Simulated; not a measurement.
**Scan of [OH···H···CN], doublet**

Starting geometry:

```yaml
atoms:
  - { symbol: O, position_ang: [-1.4193, -0.1853, 0.0000] }
  - { symbol: H, position_ang: [-1.6686, 0.7413, 0.0000] }
  - { symbol: H, position_ang: [-0.4597, -0.1853, 0.0000] }
  - { symbol: N, position_ang: [2.3538, -0.1853, 0.0000] }
  - { symbol: C, position_ang: [1.1937, -0.1853, 0.0000] }
```

From there H3 is moved from one fragment to the other while all else, the fragments' distance too, stays fixed, so the hump isn't the reaction's barrier; atoms are numbered as listed. Energies are in eV, counted from the starting geometry at the same level.

Basis cc-pVDZ. Correlated methods freeze the noble-gas cores. R marks a restricted (for open shells ROHF) determinant, U an unrestricted one.

Unrestricted rows (U) aren't spin-pure: their determinants' ⟨S²⟩ exceeds S(S+1) by up to 0.37, so they mix in states of higher spin, at the starting point too. Coupled cluster chose its determinant by trial CCSD, here up to 0.46 eV above the lowest Hartree–Fock solution of its kind, and MP2 stands on that determinant too. The reference follows the lowest state, whose symmetry changes from A' to A'' between 1.362 and 1.523.

Full CI isn't at hand for all of this; UCCSDT(Q) serves as the reference, and is uncertain by about the last step of the cluster series. The frozen core follows each run's orbitals, which can shift R against U totals by a few meV.

| distance O1-H3 (Å) | UCCSDT(Q) | error RMP2 | error UMP2 | error UCCSD | error RCCSD(T) | error UCCSD(T) | error UCCSDT |
| --- | --- | --- | --- | --- | --- | --- | --- |
| 0.960 | 0.000 | 0.000 | 0.000 | 0.000 | 0.000 | 0.000 | 0.000 |
| 1.040 | 0.057 | -0.028 | -0.025 | 0.015 | -0.002 | -0.002 | 0.002 |
| 1.201 | 0.225 | 0.285 | -0.223 | -0.009 | -0.006 | -0.031 | -0.005 |
| 1.362 | -0.114 | 0.064 | -0.594 | -0.089 | -0.028 | -0.065 | -0.018 |
| 1.523 | -0.481 | -0.051 | -0.830 | -0.143 | -0.040 | -0.082 | -0.024 |

Errors are those of relative energies. In total energy the starting point itself misses UCCSDT(Q) by: RMP2 1.106, UMP2 1.887, UCCSD 0.596, RCCSD(T) 0.099, UCCSD(T) 0.141, UCCSDT 0.071 eV.

Spread of the error over the points with a reference, to 1.523 Å (largest less smallest): UCCSDT 0.026, RCCSD(T) 0.040, UCCSD(T) 0.082, UCCSD 0.158, RMP2 0.336, UMP2 0.830 eV.

Run times: 80 timed runs behind this (inputs of 5 atoms) needed 1.1 to 28 s of wall time each (median 8.5 s), on 1 to 2 threads of AMD EPYC 7R13, plus one NVIDIA H100 GPU for 15 of the runs. For example: CCSD(T)/cc-pVDZ (10 runs), 8 to 26 s each on one thread; CCSDT(Q)/cc-pVDZ (10 runs), 11 to 28 s each on one NVIDIA H100 GPU, with 2 threads. Launch command of the longest: `dft run in.yaml --threads 2 --pin off --events-out ev --progress --plain --max-ram 24576MiB --backend cuda --devices 0, --max-vram 18GiB`. The times give a sense of scale, and aren't a controlled comparison. The hosts and some GPUs were shared, and the program was a development build.
